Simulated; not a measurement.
Born–Oppenheimer molecular dynamics of AlH3O (5 atoms, charge 0, multiplicity 1). It starts at the highest image of a converged band. Of that band: The profile has 2 maxima (images 1, 5) with wells between them (image 2): this band takes more than one step, which may be the mechanism or a detour left from its start path. Neighbouring images differ by up to 1.3 eV, so the band resolves the path poorly. A vibrational analysis at the climbing image gives one clearly imaginary mode, 1333i cm⁻¹: a first-order saddle point.

Method: RKS PBE-D4/def2-SVPD.

| Property | Result |
| --- | --- |
| ensemble | NVE (velocity Verlet) |
| time step | 0.5 fs |
| steps asked | 200 |
| starting velocities drawn for | 300 K |
| seed | 2206 |

First frame:

```xyz
5
Properties=species:S:1:pos:R:3
Al 0.205 0.101 -0.480
O 0.858 0.168 1.333
H 0.692 -0.382 2.131
H 1.696 -0.184 0.382
H -1.425 0.015 -0.548
```

How far do the bonds stretch over the last three quarters of this one trajectory? (Pairs bonded in most of those frames.)


| bond | mean (Å) | spread (Å) | shortest | longest |
| --- | --- | --- | --- | --- |
| Al1–O2 | 1.768 | 0.089 | 1.64 | 1.91 |
| Al1–H4 | 1.744 | 0.232 | 1.36 | 2.07 |
| Al1–H5 | 1.720 | 0.164 | 1.44 | 1.98 |
| O2–H3 | 0.980 | 0.006 | 0.97 | 0.99 |

Mean temperature of the second half: 4009 K. The conserved energy stayed within 1.1 meV per atom of its start (net change 0.38 meV per atom), so the integration is sound. The kinetic energy rose, since the run started high on the potential surface and went downhill. A run of 0.1 ps of so small a system gives no equilibrium averages. The orbitals stay closed-shell, which can raise the energy where a bond breaks towards radicals; this wasn't checked here.

The run took 2.4 min on 2 threads of Arm Neoverse V1, on a shared host, peak memory 0.1 GiB.
